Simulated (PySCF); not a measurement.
Thioacetone, C3H6S.
SMILES with atom numbers: `[CH3:1][C:2]([CH3:3])=[S:4]` (hydrogens: H5, H6, H7 on C1; H8, H9, H10 on C3)

Computed, not measured: PySCF 2.14.0, PBE0/6-31+G* geometry optimisation, gas phase.

Entries marked ? are missing. Bonds in one row agree within 0.01 Å.

```json
{"coordinate": "C1–C2, C2–C3", "value": "?"}
{"coordinate": "C2=S4", "value": "?"}
{"coordinate": "C1–H5 and 5 like bonds", "value": "1.096 Å"}
{"coordinate": "C2–C1–H5", "value": "?"}
{"coordinate": "C2–C1–H7", "value": "?"}
{"coordinate": "H5–C1–H6", "value": "106.4°"}
{"coordinate": "H5–C1–H7", "value": "109.3°"}
{"coordinate": "C1–C2–C3", "value": "?"}
{"coordinate": "C1–C2–S4", "value": "?"}
```

Fill in the missing values.

- C1–C2, C2–C3 = 1.500 Å, drawn single (methyl carbon to thiocarbonyl carbon); 0.01 Å above the sum of covalent radii, 1.49 Å.
- C2=S4 = 1.631 Å, drawn double (thiocarbonyl carbon to thiocarbonyl sulfur); 0.15 Å below the sum of covalent radii, 1.78 Å.
- C2–C1–H5 = 110.0°, at the methyl carbon; the outer atoms are 2.141 Å apart.
- C2–C1–H7 = 111.9°, at the methyl carbon; the outer atoms are 2.159 Å apart.
- C1–C2–C3 = 114.9°, at the thiocarbonyl carbon; the outer atoms are 2.529 Å apart.
- C1–C2–S4 = 122.5°, at the thiocarbonyl carbon; the outer atoms are 2.746 Å apart.

Radii are Cordero's, carbon taken as 0.76, 0.73 or 0.69 Å for four, three, and two or fewer neighbours.

Whether it is a minimum is left open (no frequencies).

The run took 4.5 s wall on an AMD EPYC 9R45 with one thread (shared host), and the process peaked at 0.39 GiB of memory. This is the geometry optimisation.
